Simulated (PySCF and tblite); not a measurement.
C₃H₇F, numbered as in [CH3:1][CH2:2][CH2:3][F:4]. Search: ETKDG and KDG, MMFF94s, GFN2-xTB, 90 starts; geometries at PBE0-D3(BJ)/def2-SVP. Energies: PBE0-D3(BJ)/def2-TZVP, with GFN2-xTB thermal terms (modes under about 100 cm⁻¹ blended into free rotors). Symmetry numbers and mirror images are counted. Conformers within 4 kcal/mol (GFN2-xTB free energy) were kept, 5 at most. GIAO shieldings: PBE0/pcSseg-1. Shifts are against TMS (¹H), TMS (¹³C), CFCl3 (¹⁹F) at the same level. Codes: tblite and PySCF.

Torsions listed: C1–C2–C3–F4. Of a mirror pair one member is shown.

Two conformers hold nearly all the population. I: 179°; δ(H1) = 0.82 ppm. II: 60°; δ(H1) = 1.09 ppm. The average over the ensemble at 298.15 K is 1.01 ppm.

Q: What populations and free-energy difference follow from a two-state model?

A: p(I) = (1.01 − 1.09)/(0.82 − 1.09) = 0.30, so K = p(II)/p(I) = 2.37 and G(II) − G(I) = −RT ln K = -0.51 kcal/mol. One of the two counts twice, as a mirror pair, which this difference holds. The weights computed directly are 28.0 % and 72.0 %.

Run time: the calculation behind this (11 atoms in its input) took 17 s (wall time) on one thread of Arm Neoverse V2. The host was shared with other jobs.
